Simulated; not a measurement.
Input for the program: R-CCSD(T)/cc-pV(Q+d)Z on SiH2 (SMILES [SiH2]). Files ending in .json are basis or fitting sets from the Basis Set Exchange.

Input:
```yaml
crystal:
  periodic: [false, false, false]
  atoms:
    - {symbol: Si, position_ang: [-0.00041092, 0.12439299, -0.00000000]}
    - {symbol: H, position_ang: [-1.09097225, -0.92935792, 0.00000000]}
    - {symbol: H, position_ang: [1.09708850, -0.92212983, 0.00000000]}
basis:
  gaussian:
    orbitals: cc-pV_Q+d_Z.json
magnetization: {spin_polarized: false}
correlation: {method: ccsd_t, electrons: outside_noble_gas}
accuracy: high
phonons: {}
scf: {lower_state_search: off}
```

Program output:

```
WARN dft: RAYON_NUM_THREADS=1 ignored (pool sized by the plan → 1); use --threads N
Functional definition: HF
these checks for a lower state are left out or cut short: starts, cluster_reference, orbital_swaps, neighbouring_geometries, increment
integrals: 0.53 GiB planned
1976 factors; integrals over basis functions are off by at most 1.9e-9 eV
mean field: 0.31 GiB planned
mean field evaluation 1: about -7891.8593 eV, gradient 7.9e0 eV
mean field evaluation 2: about -7891.8594 eV, gradient 7.9e0 eV
mean field evaluation 4: about -7892.2449 eV, gradient 5.2e-1 eV
mean field evaluation 8: about -7892.2468 eV, gradient 6.4e-6 eV
mean field -7892.24677939 eV, -290.0347195856 hartree, gradient 3.7e-8 eV, S^2 0.000000; 0 other end points of the search recorded, 0 dependent functions left out; unrestricted orbitals would lower it
5 core orbitals not correlated
reference -7892.24677939 eV, -290.0347195856 hartree; 3, 3 occupied and 116, 116 virtual orbitals, 1976 factors
densities: 1.77 GiB planned
second order -3.17687126 eV of doubles, -0.00000000 eV of singles
coupled cluster: 1.27 GiB planned
cycle   1  -3.62587178 eV  change   -4.5e-1 eV  update   6.2e-2
cycle   2  -3.85301468 eV  change   -2.3e-1 eV  update   2.7e-2
cycle   3  -3.86466273 eV  change   -1.2e-2 eV  update   8.8e-3
cycle   4  -3.86553326 eV  change   -8.7e-4 eV  update   3.6e-3
cycle   5  -3.86559073 eV  change   -5.7e-5 eV  update   1.3e-3
cycle   6  -3.86562838 eV  change   -3.8e-5 eV  update   4.2e-4
cycle   7  -3.86579908 eV  change   -1.7e-4 eV  update   1.4e-4
cycle   8  -3.86579605 eV  change    3.0e-6 eV  update   4.3e-5
cycle   9  -3.86578124 eV  change    1.5e-5 eV  update   1.3e-5
cycle  10  -3.86578570 eV  change   -4.5e-6 eV  update   4.1e-6
cycle  11  -3.86578588 eV  change   -1.8e-7 eV  update   1.2e-6
cycle  12  -3.86578571 eV  change    1.7e-7 eV  update   3.2e-7
cycle  13  -3.86578549 eV  change    2.2e-7 eV  update   1.0e-7
cycle  14  -3.86578547 eV  change    1.7e-8 eV  update   3.4e-8
cycle  15  -3.86578549 eV  change   -1.5e-8 eV  update   2.1e-8
cycle  16  -3.86578587 eV  change   -3.8e-7 eV  update   1.5e-7
cycle  17  -3.86578602 eV  change   -1.5e-7 eV  update   5.9e-8
cycle  18  -3.86578605 eV  change   -3.5e-8 eV  update   1.8e-8
cycle  19  -3.86578606 eV  change   -5.2e-9 eV  update   4.7e-9
cycle  20  -3.86578606 eV  change   -2.7e-9 eV  update   1.4e-9
cycle  21  -3.86578606 eV  change   -1.3e-9 eV  update  5.6e-10
cycle  22  -3.86578606 eV  change   2.2e-10 eV  update  1.4e-10
perturbative correction -0.11287874 eV, -0.0041482172 hartree
the calculation of the forces begins
these checks for a lower state are left out or cut short: starts, cluster_reference, orbital_swaps, neighbouring_geometries, increment
integrals: 0.53 GiB planned
1976 factors; integrals over basis functions are off by at most 1.9e-9 eV
mean field: 0.31 GiB planned
mean field evaluation 16: about -7892.2471 eV, gradient 6.9e-2 eV
mean field -7892.24713833 eV, -290.0347327765 hartree, gradient 3.2e-8 eV, S^2 0.000000; 0 other end points of the search recorded, 0 dependent functions left out; unrestricted orbitals would lower it
5 core orbitals not correlated
reference -7892.24713833 eV, -290.0347327765 hartree; 3, 3 occupied and 116, 116 virtual orbitals, 1976 factors
densities: 1.77 GiB planned
second order -3.17667539 eV of doubles, -0.00000000 eV of singles
coupled cluster: 1.27 GiB planned
cycle   1  -3.62562346 eV  change   -4.5e-1 eV  update   6.2e-2
cycle   2  -3.85268071 eV  change   -2.3e-1 eV  update   2.7e-2
cycle   3  -3.86432677 eV  change   -1.2e-2 eV  update   8.9e-3
cycle   4  -3.86519805 eV  change   -8.7e-4 eV  update   3.7e-3
cycle   5  -3.86525745 eV  change   -5.9e-5 eV  update   1.3e-3
cycle   6  -3.86529708 eV  change   -4.0e-5 eV  update   4.2e-4
cycle   7  -3.86546755 eV  change   -1.7e-4 eV  update   1.4e-4
cycle   8  -3.86546486 eV  change    2.7e-6 eV  update   4.3e-5
cycle   9  -3.86545002 eV  change    1.5e-5 eV  update   1.3e-5
cycle  10  -3.86545442 eV  change   -4.4e-6 eV  update   4.1e-6
cycle  11  -3.86545470 eV  change   -2.8e-7 eV  update   1.2e-6
cycle  12  -3.86545450 eV  change    1.9e-7 eV  update   3.3e-7
cycle  13  -3.86545424 eV  change    2.6e-7 eV  update   1.0e-7
cycle  14  -3.86545419 eV  change    4.8e-8 eV  update   3.7e-8
cycle  15  -3.86545419 eV  change  -6.8e-10 eV  update   2.3e-8
cycle  16  -3.86545432 eV  change   -1.3e-7 eV  update   1.4e-7
cycle  17  -3.86545440 eV  change   -8.0e-8 eV  update   5.0e-8
cycle  18  -3.86545443 eV  change   -2.6e-8 eV  update   1.8e-8
cycl
[...]
6572424 eV  change   -1.5e-8 eV  update   1.7e-8
cycle  19  -3.86572425 eV  change   -1.1e-9 eV  update   5.3e-9
cycle  20  -3.86572425 eV  change  -3.7e-10 eV  update   1.3e-9
cycle  21  -3.86572425 eV  change  -4.0e-10 eV  update  4.5e-10
perturbative correction -0.11284836 eV, -0.0041471008 hartree
the calculation of the forces begins
these checks for a lower state are left out or cut short: starts, cluster_reference, orbital_swaps, neighbouring_geometries, increment
integrals: 0.53 GiB planned
1976 factors; integrals over basis functions are off by at most 1.9e-9 eV
mean field: 0.31 GiB planned
mean field -7892.24665519 eV, -290.0347150213 hartree, gradient 2.0e-8 eV, S^2 0.000000; 0 other end points of the search recorded, 0 dependent functions left out; unrestricted orbitals would lower it
5 core orbitals not correlated
reference -7892.24665519 eV, -290.0347150213 hartree; 3, 3 occupied and 116, 116 virtual orbitals, 1976 factors
densities: 1.77 GiB planned
second order -3.17674797 eV of doubles, -0.00000000 eV of singles
coupled cluster: 1.27 GiB planned
cycle   1  -3.62581748 eV  change   -4.5e-1 eV  update   6.2e-2
cycle   2  -3.85306480 eV  change   -2.3e-1 eV  update   2.7e-2
cycle   3  -3.86472459 eV  change   -1.2e-2 eV  update   8.9e-3
cycle   4  -3.86559927 eV  change   -8.7e-4 eV  update   3.7e-3
cycle   5  -3.86565609 eV  change   -5.7e-5 eV  update   1.3e-3
cycle   6  -3.86569318 eV  change   -3.7e-5 eV  update   4.2e-4
cycle   7  -3.86586429 eV  change   -1.7e-4 eV  update   1.4e-4
cycle   8  -3.86586163 eV  change    2.7e-6 eV  update   4.3e-5
cycle   9  -3.86584683 eV  change    1.5e-5 eV  update   1.3e-5
cycle  10  -3.86585133 eV  change   -4.5e-6 eV  update   4.1e-6
cycle  11  -3.86585159 eV  change   -2.6e-7 eV  update   1.2e-6
cycle  12  -3.86585140 eV  change    1.9e-7 eV  update   3.3e-7
cycle  13  -3.86585109 eV  change    3.1e-7 eV  update   1.0e-7
cycle  14  -3.86585106 eV  change    3.0e-8 eV  update   3.4e-8
cycle  15  -3.86585104 eV  change    1.6e-8 eV  update   2.4e-8
cycle  16  -3.86585112 eV  change   -7.3e-8 eV  update   1.6e-7
cycle  17  -3.86585110 eV  change    2.2e-8 eV  update   8.3e-8
cycle  18  -3.86585107 eV  change    2.5e-8 eV  update   2.8e-8
cycle  19  -3.86585107 eV  change    4.1e-9 eV  update   7.1e-9
cycle  20  -3.86585107 eV  change   2.6e-10 eV  update   1.7e-9
cycle  21  -3.86585107 eV  change  -6.0e-10 eV  update  5.0e-10
perturbative correction -0.11290945 eV, -0.0041493459 hartree
the calculation of the forces begins
these checks for a lower state are left out or cut short: starts, cluster_reference, orbital_swaps, neighbouring_geometries, increment
integrals: 0.53 GiB planned
1976 factors; integrals over basis functions are off by at most 1.9e-9 eV
mean field: 0.31 GiB planned
mean field -7892.24700882 eV, -290.0347280170 hartree, gradient 2.1e-8 eV, S^2 0.000000; 0 other end points of the search recorded, 0 dependent functions left out; unrestricted orbitals would lower it
5 core orbitals not correlated
reference -7892.24700882 eV, -290.0347280170 hartree; 3, 3 occupied and 116, 116 virtual orbitals, 1976 factors
densities: 1.77 GiB planned
second order -3.17675123 eV of doubles, -0.00000000 eV of singles
coupled cluster: 1.27 GiB planned
cycle   1  -3.62571944 eV  change   -4.5e-1 eV  update   6.2e-2
cycle   2  -3.85280905 eV  change   -2.3e-1 eV  update   2.7e-2
cycle   3  -3.86445608 eV  change   -1.2e-2 eV  update   8.9e-3
cycle   4  -3.86532747 eV  change   -8.7e-4 eV  update   3.7e-3
cycle   5  -3.86538549 eV  change   -5.8e-5 eV  update   1.3e-3
cycle   6  -3.86542472 eV  change   -3.9e-5 eV  update   4.2e-4
cycle   7  -3.86559509 eV  change   -1.7e-4 eV  update   1.4e-4
cycle   8  -3.86559247 eV  change    2.6e-6 eV  update   4.3e-5
cycle   9  -3.86557766 eV  change    1.5e-5 eV  update   1.3e-5
cycle  10  -3.86558227 eV  change   -4.6e-6 eV  update   4.1e-6
cycle  11  -3.86558248 eV  change   -2.2e-7 eV  update   1.2e-6
cycle  12  -3.86558221 eV  change    2.7e-7 eV  update   3.3e-7
cycle  13  -3.86558199 eV  change    2.2e-7 eV  update   1.0e-7
cycle  14  -3.86558193 eV  change    5.6e-8 eV  update   4.1e-8
cycle  15  -3.86558194 eV  change   -6.7e-9 eV  update   1.9e-8
cycle  16  -3.86558225 eV  change   -3.1e-7 eV  update   1.3e-7
cycle  17  -3.86558233 eV  change   -7.8e-8 eV  update   5.3e-8
cycle  18  -3.86558233 eV  change   4.0e-10 eV  update   1.8e-8
cycle  19  -3.86558232 eV  change    4.9e-9 eV  update   6.2e-9
cycle  20  -3.86558232 eV  change  -4.1e-11 eV  update   1.9e-9
cycle  21  -3.86558232 eV  change  -2.2e-10 eV  update  5.8e-10
perturbative correction -0.11284027 eV, -0.0041468034 hartree
the calculation of the forces begins
these checks for a lower state are left out or cut short: starts, cluster_reference, orbital_swaps, neighbouring_geometries, increment
integrals: 0.53 GiB planned
1976 factors; integrals over basis functions are off by at most 1.9e-9 eV
mean field: 0.31 GiB planned
mean field evaluation 64: about -7892.2465 eV, gradient 8.7e-9 eV
mean field -7892.24652289 eV, -290.0347101594 hartree, gradient 2.5e-8 eV, S^2 0.000000; 0 other end points of the search recorded, 0 dependent functions left out; unrestricted orbitals would lower it
5 core orbitals not correlated
reference -7892.24652289 eV, -290.0347101594 hartree; 3, 3 occupied and 116, 116 virtual orbitals, 1976 factors
densities: 1.77 GiB planned
second order -3.17699184 eV of doubles, -0.00000000 eV of singles
coupled cluster: 1.27 GiB planned
cycle   1  -3.62602492 eV  change   -4.5e-1 eV  update   6.2e-2
cycle   2  -3.85322059 eV  change   -2.3e-1 eV  update   2.7e-2
cycle   3  -3.86487126 eV  change   -1.2e-2 eV  update   8.8e-3
cycle   4  -3.86574076 eV  change   -8.7e-4 eV  update   3.6e-3
cycle   5  -3.86579748 eV  change   -5.7e-5 eV  update   1.3e-3
cycle   6  -3.86583313 eV  change   -3.6e-5 eV  update   4.2e-4
cycle   7  -3.86600434 eV  change   -1.7e-4 eV  update   1.4e-4
cycle   8  -3.86600110 eV  change    3.2e-6 eV  update   4.3e-5
cycle   9  -3.86598654 eV  change    1.5e-5 eV  update   1.3e-5
cycle  10  -3.86599106 eV  change   -4.5e-6 eV  update   4.1e-6
cycle  11  -3.86599110 eV  change   -4.1e-8 eV  update   1.2e-6
cycle  12  -3.86599111 eV  change   -1.4e-8 eV  update   3.3e-7
cycle  13  -3.86599088 eV  change    2.4e-7 eV  update   1.1e-7
cycle  14  -3.86599080 eV  change    7.2e-8 eV  update   4.2e-8
cycle  15  -3.86599079 eV  change    1.8e-8 eV  update   2.4e-8
cycle  16  -3.86599100 eV  change   -2.1e-7 eV  update   1.4e-7
cycle  17  -3.86599109 eV  change   -9.7e-8 eV  update   5.3e-8
cycle  18  -3.86599111 eV  change   -1.8e-8 eV  update   1.4e-8
cycle  19  -3.86599111 eV  change   -4.0e-9 eV  update   4.1e-9
cycle  20  -3.86599111 eV  change   -1.2e-9 eV  update   1.1e-9
cycle  21  -3.86599112 eV  change  -2.1e-10 eV  update  3.7e-10
perturbative correction -0.11291742 eV, -0.0041496386 hartree
the calculation of the forces begins
Total energy: -7896.22544419 eV, -290.1809328203 hartree
Atom 0 at    -0.000411     0.124393     0.000000 Å, force    -0.000000     0.000013    -0.000000 eV/Å
Atom 1 at    -1.090972    -0.929358     0.000000 Å, force     0.000000    -0.000007     0.000000 eV/Å
Atom 2 at     1.097088    -0.922130     0.000000 Å, force     0.000000    -0.000007     0.000000 eV/Å
Dipole moment:     0.000112    -0.033859     0.000000 e Å
Vibrations: 1021.98 2075.08 2077.12 cm⁻¹, zero-point energy 0.320759 eV
Checks for a lower state left out: starts, cluster_reference, orbital_swaps, neighbouring_geometries, increment
```

The run converged.

Cost: around 6 core-minutes (rough).
